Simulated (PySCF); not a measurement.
Gas-phase XPS of trifluoromethoxide anion, computed

Species: trifluoromethoxide anion, CF₃O (charge -1).
Numbering: `[O-:1][C:2]([F:3])([F:4])[F:5]`

Level of theory: delta-SCF UKS SCAN, pcX-2 on the ionised atom, pcseg-1 elsewhere, spin-free X2C (PySCF). Each binding energy is the total energy of the core-ionised species, with the hole localised on one atom, minus that of the ground state; both are solved self-consistently, so orbital relaxation is included.

**Question.** What binding energy does each computed site have?

**Answer.** 
```
 atom(s)              environment  level  binding energy (eV)  count
F3/F4/F5  fluorine of a CF3 group   F 1s               686.73      3
      O1          alkoxide oxygen   O 1s               531.59      1
      C2               CF3 carbon   C 1s               291.94      1
```

**Question.** Which photon energy gives electrons from C 1s of C2 a kinetic energy of 150 eV, and what is their de Broglie wavelength?

**Answer.** hν = 291.94 + 150 = 441.94 eV, recoil neglected; λ = 12.264 Å/√(E/eV) = 1.00 Å.

**Question.** What is the longest wavelength that can ionise C 1s of C2 vertically?

**Answer.** λ = hc/E = 12398.42 eV Å / 291.94 eV = 42.469 Å.

The first atom of each set that the bonding makes equivalent was ionised and stands for the set. The species carries charge -1, so core ionisation leaves a neutral species. The basis sets have no added diffuse functions. Isolated species at its PBE0-D3(BJ)/def2-SVP geometry, gas phase. The geometry's basis has no diffuse functions, a weakness for an anion.

Time: 7.8 s wall; peak memory 0.50 GiB. Hardware: one thread, Intel Xeon Platinum 8259CL at 2.50 GHz (x86_64), on a shared host.
